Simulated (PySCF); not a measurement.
trifluoromethane (CHF3), SMILES FC(F)F. Atoms are numbered in the order given.

```xyz
5

F      1.0877     0.6280    -0.1284
C      0.0000     0.0000     0.3394
F      0.0000    -1.2559    -0.1284
F     -1.0877     0.6280    -0.1284
H      0.0000     0.0000     1.4297
```
Charge 0, spin multiplicity 1.

The structure is a stationary point at B3LYP-D3(BJ)/def2-TZVP.

Two levels are set side by side: PBE/pcJ-1 (PySCF) and B3LYP/pcJ-1 (PySCF). One-bond couplings, all four terms, same geometry. Isotopes: 13C, 19F, 1H. Differences are taken from unrounded values.

| quantity | B3LYP | PBE | PBE minus B3LYP |
|---|---|---|---|
| ¹J(F1,C2) (Hz) | -358.1 | -390.5 | -32.4 |
| ¹J(C2,F3) (Hz) | -358.1 | -390.5 | -32.4 |
| ¹J(C2,F4) (Hz) | -358.1 | -390.5 | -32.4 |
| ¹J(C2,H5) (Hz) | 244.2 | 227.3 | -16.9 |

Rough cost on one machine, each run with all the roots and properties that it gave: B3LYP against PBE about 2 times.
